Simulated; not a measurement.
`N/C=C/C=O` → `CC(O)C#N`  (isomerisation)

Gas-phase electronic energies from the program, PBE0-D4/def2-TZVP geometries. CCSD(T)/CBS is the MP2 limit (def2-TZVPP, def2-QZVPP) plus CCSD(T) − MP2 in def2-TZVPP, frozen cores. One conformer a species, not always the lowest.

```
    species  MP2/def2-SVP energy (Eh)
`N/C=C/C=O`                -246.35858
 `CC(O)C#N`                -246.36632
```

(1) Work out ΔE.

Largest T1 diagnostic among the species: 0.016.

Results:

(1) ΔE = (-246.36632) − (-246.35858) = -0.00774 Eh = -0.21 eV. CCSD(T)/CBS gives -0.12 eV.

At CCSD(T), def2-SVP lies −0.05 eV from the extrapolated value and def2-TZVPP −0.07 eV. From PBE to PBE0 (25 % exact exchange), in def2-TZVPP and without D4, ΔE moves by −0.11 eV.

Wall times of runs on species here: PBE0-D4/def2-TZVP vibrational analysis (2 runs), 2.3 to 3 min each. They ran on 2 threads of Arm Neoverse V1 or Arm Neoverse V2. Shared hosts; development build.
